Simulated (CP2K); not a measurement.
# NO+ (SMILES N#[O+]) at PM6

Aim: the vertical singlet–triplet gap of NO+ at PM6, from 2 runs. 

The results are computed with CP2K 2026.2.

12 further runs of the same task are left out: 10 that didn't finish, 2 set aside as unsound or not needed.

**1. Starting point**

The species is NO+ (2 atoms), meant as a singlet with charge +1. As SMILES, `N#[O+]`. The bond length is the measured one.

Bond lengths: N1–O2 1.063 Å.

**2. The energy at PM6**

molecule.pdb reads:

```
HETATM    1 N    MOL A   1       0.000   0.000   0.000  1.00  0.00           N
HETATM    2 O    MOL A   1       0.000   0.000   1.063  1.00  0.00           O
END
```

qs.inp reads:

```
&global
 project_name qs
 run_type ENERGY
 print_level MEDIUM
&end global

&force_eval
 method Quickstep
 &dft
  charge 1
  multiplicity 1
  ! Quickstep
  &qs
   method PM6
   eps_default 1.0E-10
   &se
    &coulomb
     cutoff [angstrom] 50
     rc_range [angstrom] 0
    &end coulomb
    &exchange
     cutoff [angstrom] 50
     rc_range [angstrom] 0
    &end exchange
   &end se
  &end qs
  ! no periodic images
  &poisson
   periodic NONE
   poisson_solver ANALYTIC
  &end poisson
  &scf
   scf_guess ATOMIC
   eps_scf 1.0E-06
   max_scf 100
   added_mos 8
   &diagonalization
    algorithm STANDARD
   &end diagonalization
   &mixing
    method DIRECT_P_MIXING
    alpha 0.4
   &end mixing
  &end scf
  ! extra output
  &print
   &moments
    periodic F
    reference COM
    max_moment 1
   &end moments
   &mo ON
    energies T
    occupation_numbers T
    ndigits 6
    &each
     qs_scf 0
    &end each
    add_last NUMERIC
   &end mo
   &hirshfeld OFF
   &end hirshfeld
  &end print
 &end dft
 &subsys
  ! box in angstrom
  &cell
   abc [angstrom] 8 8 9.1
   periodic NONE
  &end cell
  &topology
   coord_file_name molecule.pdb
   coord_file_format PDB
   conn_file_format OFF
   &center_coordinates
   &end center_coordinates
  &end topology
 &end subsys
&end force_eval
```

On the command line:

```
$ OMP_NUM_THREADS=1 cp2k.psmp -i qs.inp > qs.out 2>&1
```

The log of the run:

```text
CP2K| version string:                                       CP2K version 2026.2
[...]
 GLOBAL| Method name                                                        CP2K
[...]
 GLOBAL| Run type                                                         ENERGY
[...]
 *** WARNING in qs_environment.F:2210 :: More added MOs requested than     ***
 *** available. The full set of unoccupied MOs will be used. Use           ***
 *** 'ADDED_MOS -1' to always use all available MOs and to get rid of this ***
[...]
                             - Atoms:                                          2
[...]
                             - Spherical basis functions:                      8
[...]
 Number of electrons:                                                         10
[...]
     1 P_Mix/Diag. 0.40E+00    0.0     0.83807843       -14.2903483056 -1.43E+01
[...]
    13 DIIS/Diag.  0.43E-07    0.0     0.00000006       -16.8588911178 -1.05E-11
  *** SCF run converged in    13 steps ***
  Core-core repulsion energy [eV]:                            288.13300291315267
  Core Hamiltonian energy [eV]:                              -706.69288032352870
  Two-electron integral energy [eV]:                          -80.38776038416906
  Electronic energy [eV]:                                    -746.88676051561322
  Total energy [eV]:                                         -458.75375760246055
  Atomic reference energy [eV]:                               469.56152837057954
  Heat of formation [kcal/mol]:                               249.23313450110180
[...]
 SE_DIPOLE| Moment [Debye]          0.00000000       0.00000000      -0.65685406
 SE_DIPOLE| Derivative [a.u.]       0.00000000       0.00000000       0.00000000
 ENERGY| Total FORCE_EVAL ( QS ) energy [hartree]            -16.858891117804312
[...]
```

Wall time 0.26 s (1 thread of Arm Neoverse V1, shared host).

**3. The triplet at the same level**

molecule.pdb is that of step 2.

calc.inp reads:

```
&GLOBAL
   PROJECT calc
   RUN_TYPE ENERGY
   PRINT_LEVEL MEDIUM
&END
&FORCE_EVAL
   METHOD QUICKSTEP
   &DFT
      CHARGE 1
      MULTIPLICITY 3
      SPIN_POLARIZED T
      &QS
         METHOD PM6
         EPS_DEFAULT 1.0E-10
         &SE
            &COULOMB
               CUTOFF [angstrom] 50
               RC_RANGE [angstrom] 0
            &END
            &EXCHANGE
               CUTOFF [angstrom] 50
               RC_RANGE [angstrom] 0
            &END
         &END
      &END
      &POISSON
         PERIODIC NONE
         POISSON_SOLVER ANALYTIC
      &END
      &SCF
         SCF_GUESS ATOMIC
         EPS_SCF 1.0E-06
         MAX_SCF 100
         ADDED_MOS 8
         &DIAGONALIZATION
            ALGORITHM STANDARD
         &END
         &MIXING
            METHOD DIRECT_P_MIXING
            ALPHA 0.4
         &END
      &END
      &PRINT
         &MOMENTS
            PERIODIC F
            REFERENCE COM
            MAX_MOMENT 1
         &END
         &MO ON
            ENERGIES T
            OCCUPATION_NUMBERS T
            NDIGITS 6
            &EACH
               QS_SCF 0
            &END
            ADD_LAST NUMERIC
         &END
         &HIRSHFELD OFF
         &END
      &END
   &END
   &SUBSYS
      &CELL
         ABC 8 8 9.1
         PERIODIC NONE
      &END
      &TOPOLOGY
         COORD_FILE_NAME molecule.pdb
         COORD_FILE_FORMAT PDB
         CONN_FILE_FORMAT OFF
         &CENTER_COORDINATES
         &END
      &END
   &END
&END
```

On the command line:

```
$ OMP_NUM_THREADS=1 cp2k.psmp calc.inp > calc.out
```

The log of the run:

```text
CP2K| version string:                                       CP2K version 2026.2
[...]
 GLOBAL| Method name                                                        CP2K
[...]
 GLOBAL| Run type                                                         ENERGY
[...]
 *** WARNING in qs_environment.F:2191 :: More ADDED_MOs requested for beta ***
 *** spin than available.                                                  ***
 *** WARNING in qs_environment.F:2210 :: More added MOs requested than     ***
 *** available. The full set of unoccupied MOs will be used. Use           ***
 *** 'ADDED_MOS -1' to always use all available MOs and to get rid of this ***
[...]
                             - Atoms:                                          2
[...]
                             - Spherical basis functions:                      8
[...]
 Number of electrons:                                                          6
[...]
     1 P_Mix/Diag. 0.40E+00    0.0     0.47462632       -14.2903483056 -1.43E+01
[...]
    17 DIIS/Diag.  0.20E-06    0.0     0.00000032       -16.7209566899 -1.13E-12
  *** SCF run converged in    17 steps ***
  Core-core repulsion energy [eV]:                            288.13300291315267
  Core Hamiltonian energy [eV]:                              -702.83462892488296
  Two-electron integral energy [eV]:                          -80.59748985061408
  Electronic energy [eV]:                                    -743.13337385018997
  Total energy [eV]:                                         -455.00037093703730
  Atomic reference energy [eV]:                               469.56152837057954
  Heat of formation [kcal/mol]:                               335.78829408845655
[...]
 SE_DIPOLE| Moment [Debye]          0.00000000       0.00000000       0.91644135
 SE_DIPOLE| Derivative [a.u.]       0.00000000       0.00000000       0.00000000
 ENERGY| Total FORCE_EVAL ( QS ) energy [hartree]            -16.720956689874843
[...]
```

Run time: 0.28 s. Hardware: 1 thread of Arm Neoverse V1, shared host.

**4. Outcome**

At PM6:

| quantity | value |
| --- | --- |
| singlet: total energy | -16.85889 Eh |
| singlet: HOMO energy | -22.07 eV |
| singlet: LUMO energy | -9.21 eV |
| singlet: HOMO–LUMO gap | 12.86 eV |
| singlet: heat of formation | 249.2 kcal/mol |
| triplet: total energy | -16.72096 Eh |
| triplet: HOMO energy (highest over α and β) | -18.24 eV |
| triplet: LUMO energy (lowest over α and β) | -12.93 eV |
| triplet: heat of formation | 335.8 kcal/mol |
| vertical energy of the triplet above the singlet | 3.753 eV |

At this shape the triplet lies 3.75 eV (87 kcal/mol) above the singlet.
